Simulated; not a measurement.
## A barrier at the coupled-cluster level

Start structure (CH6AlF, closed shell), relaxed at PBE0-D4/def2-TZVP:

Al1  (-0.472, -0.917, 0.181)
C2  (-0.358, 1.046, -0.006)
H3  (-1.041, -1.767, -1.037)
H4  (-0.442, -1.546, 1.641)
H5  (1.813, -0.150, -0.392)
F6  (1.609, -1.051, -0.274)
H7  (0.315, 1.522, 0.717)
H8  (-1.346, 1.482, 0.183)
H9  (-0.078, 1.380, -1.012)
(Å)

The step: CH₅Al ([CH3][AlH2]) + HF → AlH₂F ([F][AlH2]) + CH₄; bonds formed: C2–H5; dative contacts that become bonds: Al1–F6; bonds broken: Al1–C2, H5–F6. Computed with an electronic-structure code (basis: def2-TZVPP and def2-QZVPP); correlated methods freeze the cores. Extrapolation: Hartree–Fock as exp(−7.88 √X), correlation as X^−2.97. Energies below are by CCSD(T) at an estimated basis limit (MP2 extrapolated from triple and quadruple zeta, plus CCSD(T) − MP2 in triple zeta).

What are the electronic barrier and the energy of the step, from the start structure to the end structure? (An estimate is asked for; the value comes from the calculation.)

By the calculation: Barrier 4.24 kcal/mol; step energy -41.13 kcal/mol (downhill); reverse barrier, their difference, 45.36 kcal/mol. Barrier and step energy count from the start structure, the reverse barrier from the end structure.

The saddle point: One imaginary mode of 437i cm⁻¹.
```csv
pair,start (Å),saddle (Å),end (Å)
Al1–F6,2.13,1.96,1.66
C2–H5,2.51,1.63,1.10
Al1–C2,1.97,2.06,2.78
H5–F6,0.93,1.04,2.45
```

Zero-point energy (harmonic, PBE0-D4): ZPE is 37.86 kcal/mol at the start and 37.07 kcal/mol at the saddle, so the barrier goes from 4.24 to 3.44 kcal/mol.

The T1 diagnostic stays at or below 0.011.

Labels in which every atom is bracketed show which atoms are joined, not bond orders.

For scale, one of the runs: CCSD(T)/def2-TZVPP, 188 basis functions (an equivalent command: `dft run in.yaml --threads 2`). Hardware: 2 CPU threads, shared host. Wall time 100 s; peak host memory 2 GiB.
